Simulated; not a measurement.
**hcp Cd: surface energy of the (0001) face by level of theory**

No measured value is used here.

| level (code) | value (J/m²) |
|---|---|
| LDA | 0.39 |
| PBE | 0.23 |
| PBEsol | ___ |
| r²SCAN | 0.29 |
| HSE06 | 0.23 |

Fill in the missing entries.


- PBEsol, value (J/m²): 0.34

Computed faces are unreconstructed. HSE06: exact exchange on metals is sensitive to the k mesh and can open a false gap. Values are at the level's own relaxed cell; HSE06 at the r²SCAN cell. The HSE06 slab has four layers and the others six, so part of HSE06's difference from the other levels may come from slab thickness. The program's density-functional and Hartree–Fock values are scalar-relativistic unless marked +SOC, with PAW data made under PBE.
